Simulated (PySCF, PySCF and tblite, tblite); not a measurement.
# C4H11N: conformers and averaged spectra, part 4 of 4

PySCF and tblite. Atoms count from 0.

## 16. Shieldings, conformer 2: WP04/pcSseg-1 in tetrahydrofuran

The job: settings as JSON, then the geometry in Å.

```
{"job": {"xc": "WP04", "basis": "pcSseg-1", "solvent": "tetrahydrofuran", "kind": "nmr", "pop": false}, "charge": 0, "multiplicity": 1}
C      1.979650    -0.489192     0.095622
N      0.925184     0.502374     0.109484
C     -0.418954    -0.045378     0.240596
C     -1.375933     1.088169     0.599928
C     -0.846457    -0.696344    -1.074693
H      1.927284    -1.193123     0.942253
H      1.925514    -1.062459    -0.829033
H      2.941625     0.019367     0.124289
H      1.089836     1.150302     0.874245
H     -0.459694    -0.812536     1.040991
H     -2.395051     0.716669     0.669089
H     -1.332551     1.859143    -0.165185
H     -1.106520     1.532918     1.556389
H     -0.246442    -1.576063    -1.289719
H     -1.888706    -0.999966    -1.018472
H     -0.726382     0.015063    -1.887194
```

The log of the run:

```text
coarse grid: 12232 points
cycle   1  E = -219.1609672677  dE =  1.957e-01  |g| = 7.042e-01  |ddm| = 3.323e+00
cycle   2  E = -219.0832587863  dE =  7.771e-02  |g| = 8.992e-01  |ddm| = 1.388e+00
cycle   3  E = -219.2840560618  dE = -2.008e-01  |g| = 8.939e-02  |ddm| = 8.738e-01
cycle   4  E = -219.2854482192  dE = -1.392e-03  |g| = 3.498e-02  |ddm| = 8.271e-02
cycle   5  E = -219.2857035188  dE = -2.553e-04  |g| = 4.331e-03  |ddm| = 2.611e-02
cycle   6  E = -219.2857068224  dE = -3.304e-06  |g| = 1.730e-03  |ddm| = 4.149e-03
final grid: 114920 points
cycle   7  E = -219.3295718678  dE = -7.117e-05  |g| = 1.052e-02  |ddm| = 3.867e-02
cycle   8  E = -219.3295560657  dE =  1.580e-05  |g| = 1.314e-02  |ddm| = 1.885e-02
cycle   9  E = -219.3296004125  dE = -4.435e-05  |g| = 5.194e-04  |ddm| = 1.048e-02
cycle  10  E = -219.3296004581  dE = -4.559e-08  |g| = 2.647e-04  |ddm| = 5.613e-04
cycle  11  E = -219.3296004742  dE = -1.606e-08  |g| = 3.340e-05  |ddm| = 1.859e-04
cycle  12  E = -219.3296004744  dE = -2.327e-10  |g| = 6.903e-06  |ddm| = 3.058e-05
converged SCF energy = -219.3296004744

GIAO shielding tensors (ppm)
atom      isotropic    diamagn.    paramagn.     s11        s22        s33       span
  0 C      136.323     245.599    -109.276    107.344    130.320    171.306     63.961
  1 N      192.657     323.658    -131.001    155.602    186.639    235.730     80.128
  2 C      117.420     246.616    -129.196     97.914    110.467    143.881     45.967
  3 C      148.724     248.865    -100.140    128.725    142.260    175.188     46.463
  4 C      151.598     249.622     -98.024    131.472    148.686    174.636     43.164
  5 H       29.659      30.362      -0.703     25.757     27.271     35.949     10.192
  6 H       29.433      31.106      -1.673     25.136     28.388     34.776      9.640
  7 H       29.410      28.726       0.684     25.299     27.133     35.797     10.497
  8 H       31.203      35.157      -3.954     22.238     31.991     39.380     17.141
  9 H       29.357      33.575      -4.218     27.116     27.669     33.285      6.169
 10 H       30.914      30.336       0.578     26.919     28.889     36.933     10.014
 11 H       30.964      31.439      -0.475     28.196     29.152     35.544      7.348
 12 H       30.936      31.175      -0.239     27.073     28.906     36.828      9.755
 13 H       30.448      32.180      -1.731     25.991     29.661     35.693      9.702
 14 H       31.076      31.048       0.028     27.192     29.095     36.941      9.749
 15 H       31.330      31.963      -0.633     28.715     29.053     36.222      7.506
```

Wall time 14 s (1 thread of Arm Neoverse V1, shared host); peak memory 0.84 GiB.

Key values: HOMO -7.47 eV, LUMO 0.10 eV; dipole 1.28 D.

## 17. Single-point energy, conformer 2: BHandHLYP/cc-pVDZ in tetrahydrofuran

The job, as its differences from that of step 16:

```diff
@@ -1,2 +1,2 @@
-{"job": {"xc": "WP04", "basis": "pcSseg-1", "solvent": "tetrahydrofuran", "kind": "nmr", "pop": false}, "charge": 0, "multiplicity": 1}
+{"job": {"xc": "BHandHLYP", "basis": "cc-pVDZ", "solvent": "tetrahydrofuran", "kind": "sp"}, "charge": 0, "multiplicity": 1}
 C      1.979650    -0.489192     0.095622
```

The log of the run:

```text
coarse grid: 12232 points
cycle   1  E = -213.6193750661  dE =  4.825e-01  |g| = 3.223e-01  |ddm| = 6.565e+00
cycle   2  E = -213.6368106773  dE = -1.744e-02  |g| = 2.223e-01  |ddm| = 1.010e+00
cycle   3  E = -213.6482167745  dE = -1.141e-02  |g| = 4.039e-02  |ddm| = 4.168e-01
cycle   4  E = -213.6485482828  dE = -3.315e-04  |g| = 1.547e-02  |ddm| = 7.737e-02
cycle   5  E = -213.6486022445  dE = -5.396e-05  |g| = 2.248e-03  |ddm| = 2.657e-02
cycle   6  E = -213.6486035307  dE = -1.286e-06  |g| = 3.058e-04  |ddm| = 4.240e-03
final grid: 114920 points
cycle   7  E = -213.6610129418  dE = -1.486e-05  |g| = 3.151e-03  |ddm| = 2.938e-02
cycle   8  E = -213.6610139312  dE = -9.893e-07  |g| = 2.565e-03  |ddm| = 1.134e-02
cycle   9  E = -213.6610156432  dE = -1.712e-06  |g| = 1.359e-04  |ddm| = 4.810e-03
cycle  10  E = -213.6610156472  dE = -4.006e-09  |g| = 8.758e-05  |ddm| = 3.861e-04
cycle  11  E = -213.6610156491  dE = -1.855e-09  |g| = 1.086e-05  |ddm| = 1.507e-04
cycle  12  E = -213.6610156491  dE = -3.922e-11  |g| = 4.768e-06  |ddm| = 3.049e-05
converged SCF energy = -213.6610156491
```

Wall time 6.4 s (1 thread of Arm Neoverse V1, shared host); peak memory 0.69 GiB.

In short: HOMO -7.58 eV, LUMO 2.76 eV; dipole 1.14 D.

## 18. Shieldings, conformer 3: WP04/pcSseg-1 in tetrahydrofuran

The job: settings as JSON, then the geometry in Å.

```
{"job": {"xc": "WP04", "basis": "pcSseg-1", "solvent": "tetrahydrofuran", "kind": "nmr", "pop": false}, "charge": 0, "multiplicity": 1}
C      1.808349    -0.148990     0.176977
N      0.848695    -0.131186    -0.909461
C     -0.558014    -0.017682    -0.544150
C     -1.001139    -1.237181     0.262352
C     -0.921987     1.279626     0.193188
H      1.799583     0.752407     0.806322
H      1.619742    -1.015400     0.807950
H      2.803590    -0.253542    -0.253624
H      1.083473     0.622882    -1.547816
H     -1.099032    -0.028523    -1.499780
H     -2.086411    -1.278870     0.303906
H     -0.622954    -1.191956     1.280489
H     -0.632447    -2.142824    -0.211226
H     -0.586236     2.147589    -0.372485
H     -1.999777     1.346110     0.317038
H     -0.463035     1.306485     1.178908
```

The log of the run:

```text
coarse grid: 12232 points
cycle   1  E = -219.1574504265  dE =  1.903e-01  |g| = 7.047e-01  |ddm| = 3.323e+00
cycle   2  E = -219.0833529696  dE =  7.410e-02  |g| = 8.928e-01  |ddm| = 1.383e+00
cycle   3  E = -219.2805925078  dE = -1.972e-01  |g| = 8.380e-02  |ddm| = 8.576e-01
cycle   4  E = -219.2817869013  dE = -1.194e-03  |g| = 3.451e-02  |ddm| = 7.947e-02
cycle   5  E = -219.2820319072  dE = -2.450e-04  |g| = 6.449e-03  |ddm| = 2.743e-02
cycle   6  E = -219.2820402326  dE = -8.325e-06  |g| = 1.497e-03  |ddm| = 5.842e-03
final grid: 114920 points
cycle   7  E = -219.3273748032  dE = -7.666e-05  |g| = 1.015e-02  |ddm| = 3.724e-02
cycle   8  E = -219.3273598299  dE =  1.497e-05  |g| = 1.273e-02  |ddm| = 1.828e-02
cycle   9  E = -219.3274011975  dE = -4.137e-05  |g| = 5.181e-04  |ddm| = 1.027e-02
cycle  10  E = -219.3274012437  dE = -4.619e-08  |g| = 2.382e-04  |ddm| = 5.860e-04
cycle  11  E = -219.3274012559  dE = -1.218e-08  |g| = 6.387e-05  |ddm| = 1.901e-04
cycle  12  E = -219.3274012568  dE = -8.945e-10  |g| = 7.515e-06  |ddm| = 5.096e-05
converged SCF energy = -219.3274012568

GIAO shielding tensors (ppm)
atom      isotropic    diamagn.    paramagn.     s11        s22        s33       span
  0 C      143.766     246.758    -102.991    124.146    136.181    170.972     46.826
  1 N      197.846     322.664    -124.817    161.651    178.353    253.535     91.884
  2 C      120.755     245.982    -125.227    100.275    117.975    144.016     43.741
  3 C      152.280     249.333     -97.054    132.190    149.149    175.501     43.311
  4 C      152.799     250.466     -97.666    129.361    152.546    176.491     47.129
  5 H       29.453      31.606      -2.153     24.739     28.308     35.311     10.572
  6 H       29.752      31.672      -1.920     25.502     29.028     34.725      9.223
  7 H       29.664      28.925       0.739     25.455     27.493     36.045     10.590
  8 H       31.228      34.126      -2.898     22.994     30.401     40.289     17.295
  9 H       29.033      31.910      -2.877     25.597     27.650     33.852      8.255
 10 H       30.874      30.363       0.511     27.177     28.749     36.697      9.520
 11 H       30.777      32.635      -1.859     27.789     29.904     34.637      6.847
 12 H       30.919      30.978      -0.060     27.218     28.605     36.934      9.716
 13 H       31.145      31.669      -0.524     27.510     28.748     37.177      9.667
 14 H       31.024      30.846       0.178     26.981     29.320     36.771      9.790
 15 H       30.480      32.882      -2.402     27.177     29.872     34.391      7.214
```

It took 15 s on 1 thread of Arm Neoverse V1, shared host; peak memory 0.83 GiB.

Key values: HOMO -7.31 eV, LUMO 0.03 eV; dipole 1.24 D.

## 19. Single-point energy, conformer 3: BHandHLYP/cc-pVDZ in tetrahydrofuran

The job, as its differences from that of step 18:

```diff
@@ -1,2 +1,2 @@
-{"job": {"xc": "WP04", "basis": "pcSseg-1", "solvent": "tetrahydrofuran", "kind": "nmr", "pop": false}, "charge": 0, "multiplicity": 1}
+{"job": {"xc": "BHandHLYP", "basis": "cc-pVDZ", "solvent": "tetrahydrofuran", "kind": "sp"}, "charge": 0, "multiplicity": 1}
 C      1.808349    -0.148990     0.176977
```

The log of the run:

```text
coarse grid: 12232 points
cycle   1  E = -213.6157523096  dE =  4.753e-01  |g| = 3.240e-01  |ddm| = 6.570e+00
cycle   2  E = -213.6337491605  dE = -1.800e-02  |g| = 2.199e-01  |ddm| = 1.018e+00
cycle   3  E = -213.6448730904  dE = -1.112e-02  |g| = 4.063e-02  |ddm| = 4.164e-01
cycle   4  E = -213.6452183538  dE = -3.453e-04  |g| = 1.419e-02  |ddm| = 7.627e-02
cycle   5  E = -213.6452635567  dE = -4.520e-05  |g| = 2.956e-03  |ddm| = 2.566e-02
cycle   6  E = -213.6452656796  dE = -2.123e-06  |g| = 3.617e-04  |ddm| = 5.063e-03
final grid: 114920 points
cycle   7  E = -213.6582725193  dE = -1.636e-05  |g| = 3.160e-03  |ddm| = 3.012e-02
cycle   8  E = -213.6582734926  dE = -9.733e-07  |g| = 2.598e-03  |ddm| = 1.124e-02
cycle   9  E = -213.6582752351  dE = -1.743e-06  |g| = 1.360e-04  |ddm| = 4.819e-03
cycle  10  E = -213.6582752397  dE = -4.582e-09  |g| = 7.112e-05  |ddm| = 3.769e-04
cycle  11  E = -213.6582752410  dE = -1.241e-09  |g| = 1.793e-05  |ddm| = 1.323e-04
cycle  12  E = -213.6582752410  dE = -8.197e-11  |g| = 3.209e-06  |ddm| = 3.550e-05
converged SCF energy = -213.6582752410
```

It took 6.5 s on 1 thread of Arm Neoverse V1, shared host; peak memory 0.68 GiB.

In short: HOMO -7.40 eV, LUMO 2.64 eV; dipole 1.08 D.

## 20. Averages: properties at WP04/pcSseg-1 in tetrahydrofuran

The job: settings as JSON, then the geometry in Å.

```
{"job": {"study": "conf", "smiles": "CNC(C)C", "search": {"seed": 1145, "n_embed": 60, "ff_keep": 14, "window": 3.0, "nmax": 10, "temps": [180, 230, 298.15, 330, 400], "t_ref": 298.15, "order": 0.002}, "level": {"nmr": {"xc": "WP04", "basis": "pcSseg-1", "solvent": "tetrahydrofuran"}, "sp": {"xc": "BHandHLYP", "basis": "cc-pVDZ", "solvent": "tetrahydrofuran"}, "change": "WP04/pcSseg-1; solvent tetrahydrofuran; energies BHandHLYP/cc-pVDZ", "top": 4}, "kind": "conf"}, "charge": 0, "multiplicity": 1}
C      1.979650    -0.489192     0.095622
N      0.925184     0.502374     0.109484
C     -0.418954    -0.045378     0.240596
C     -1.375933     1.088169     0.599928
C     -0.846457    -0.696344    -1.074693
H      1.927284    -1.193123     0.942253
H      1.925514    -1.062459    -0.829033
H      2.941625     0.019367     0.124289
H      1.089836     1.150302     0.874245
H     -0.459694    -0.812536     1.040991
H     -2.395051     0.716669     0.669089
H     -1.332551     1.859143    -0.165185
H     -1.106520     1.532918     1.556389
H     -0.246442    -1.576063    -1.289719
H     -1.888706    -0.999966    -1.018472
H     -0.726382     0.015063    -1.887194
```

The log of the run:

```text
conformer  sym    E(xTB)   E(DFT)   G(298.15 K)  weight  dipole/D
    1     C1      0.000    0.281    0.312   0.3593    1.064
    2     C1      0.998    0.000    0.000   0.6080    1.144
    3     C1      1.291    1.437    1.731   0.0327    1.080

mean shielding (ppm) by class
class atoms           180 K      230 K   298.15 K      330 K      400 K
  0 C  0             136.55    136.646    136.795    136.867     137.02
  1 N  1            193.311     193.45    193.614    193.682    193.816
  2 C  2             117.61    117.666    117.743    117.779    117.852
  3 C  3,4          150.323    150.367    150.425    150.451    150.505
  4 H  5,6,7         29.491     29.491     29.492     29.492     29.494
  5 H  8             31.418     31.449     31.476     31.484     31.496
  6 H  9             29.412     29.417     29.418     29.418     29.415
  7 H  10,11,12      30.943     30.942     30.941      30.94     30.938
```

Wall time 62 s (1 thread of Arm Neoverse V1, shared host). This counts the runs that the step sums up.

Against the first level, at 298 K (shieldings, ppm; largest changes first):

```csv
atoms,PBE0/pcSseg-1 in chloroform,WP04/pcSseg-1 in tetrahydrofuran,change
C2,132.2,117.7,-14.5
N1,207.6,193.6,-14.0
C0,149.9,136.8,-13.1
"C3, C4",162.5,150.4,-12.0
"H5, H6, H7",29.08,29.49,+0.41
H9,29.11,29.42,+0.31
"H10, H11, H12 and 3 more",30.65,30.94,+0.29
H8,31.35,31.48,+0.12
```

Weights: from r2SCAN/def2-TZVP in chloroform energies 1: 21 %, 2: 77 %, 3: 2 %; from BHandHLYP/cc-pVDZ in tetrahydrofuran energies 1: 36 %, 2: 61 %, 3: 3 % (with a dispersion term where the level has one and the same thermal terms, so they don't follow from the SCF energies alone). Times: 3.5 min and 62 s.

## 21. Outcome

This closing draws on all 4 parts.

| quantity | value |
| --- | --- |
| conformers | 3; the first in weight is no. 2 (C1), 77 % at 298 K |
| root-mean-square dipole | 1.16 D |
| averaged ¹³C shifts (PBE0/pcSseg-1 in chloroform) | 55.4, 37.7, 25.1 ppm |
| averaged ¹H shifts (PBE0/pcSseg-1 in chloroform) | 2.62, 2.59, 1.05, 0.34 ppm |

Conformer 2 leads with 77 % at 298 K, and its share goes from 90 % at 180 K to 68 % at 400 K. xTB puts no. 1 lowest, DFT no. 2. Among conformers over 5 %, H8 differs by 0.97 ppm, while the average moves by 0.16 ppm from 180 to 400 K. Against 2 measured ¹³C shifts the average misses by 3.8 ppm, the leading conformer alone by 3.9 ppm. Vibration is missing from the shifts, so part of that gap is not the functional's. Among vicinal couplings, H8–H9 differs most between the conformers listed (0.1 for no. 2, 12.5 for no. 1, 3.5 for no. 3; average 2.8 Hz). Protons on O, N, S or Se exchange and bind to solvent, so their values hold for the lone molecule only. Going from PBE0/pcSseg-1 in chloroform to WP04/pcSseg-1 in tetrahydrofuran moves C2 most, by 14.5 ppm of raw shielding; the energies behind both averages, dispersion terms included where typed, rank the same conformer first.
